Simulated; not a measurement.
**Worked example: the interaction energy**

The pair of CH₃F (SMILES CF, atoms 1–5) and OCS (SMILES O=C=S, atoms 6–8), both closed shells, in one local arrangement (a lower one may exist), relaxed at PBE0-D4/def2-TZVP:

C1  (-0.089, 0.027, -1.477)
F2  (-0.330, 0.939, -0.471)
H3  (0.690, 0.422, -2.133)
H4  (-1.010, -0.128, -2.043)
H5  (0.239, -0.913, -1.030)
O6  (0.471, -1.153, 1.686)
C7  (0.197, -0.220, 2.307)
S8  (-0.168, 1.028, 3.161)
(Å)

Both fragments are computed in the basis of the whole pair.

Computed with an electronic-structure code (basis: def2-TZVPPD and def2-QZVPPD); correlated methods freeze the cores.

Energies in eV:

| quantity | pair | first fragment | second fragment |
| --- | --- | --- | --- |
| Hartree–Fock, triple zeta (X = 3) | -17672.28164 | -3785.18840 | -13887.07940 |
| Hartree–Fock, quadruple zeta (X = 4) | -17672.85367 | -3785.34834 | -13887.49141 |
| MP2 correlation, X = 3 | -26.76522 | -11.84294 | -14.86982 |
| MP2 correlation, X = 4 | -28.77431 | -12.76348 | -15.95382 |
| CCSD(T) correlation, X = 3 | -28.52474 | -12.65942 | -15.81126 |

Problem. Work out the interaction energy at the basis limit: extrapolate Hartree–Fock as E(X) = E∞ + A exp(−7.88 √X) and the MP2 correlation as E(X) = E∞ + B X^−2.97 (the exponents that Neese and Valeev fitted for def2-TZVPP and QZVPP, reused here for the diffuse sets), then add CCSD(T) − MP2 in triple zeta.

Solution. Each step is linear, so take the differences first (pair − first fragment − second fragment): Hartree–Fock -0.01384 (X = 3) and -0.01392 (X = 4); MP2 correlation -0.05246 and -0.05701; CCSD(T) correlation -0.05406.
Two points give E∞ = E(4) + w [E(4) − E(3)], with w = 1/(exp(7.88 (2 − √3)) − 1) = 0.1377 for Hartree–Fock and w = 1/((4/3)^2.97 − 1) = 0.7407 for the correlation.
Hartree–Fock: -0.01392 + 0.1377 × (-0.00008) = -0.0139 eV.
MP2 correlation: -0.05701 + 0.7407 × (-0.00455) = -0.0604 eV.
CCSD(T) − MP2: -0.05406 − (-0.05246) = -0.0016 eV.
Sum: -0.0139 + (-0.0604) + (-0.0016) = -0.0759 eV, or -1.75 kcal/mol. Plain CCSD(T) in triple zeta gives -0.0679 eV, so the larger basis shifts the result by -0.0080 eV.

No T1 diagnostic of these runs exceeds 0.021.

For scale, one of the runs: CCSD(T)/def2-TZVPPD, 256 basis functions, launched by `dft run in.yaml --threads 4 --pin off --events-out ev --progress --plain --max-ram 9574MiB`. The run took 2.4 min on 4 CPU threads of an Arm Neoverse V2 (shared host), with 6 GiB of host memory at its peak.
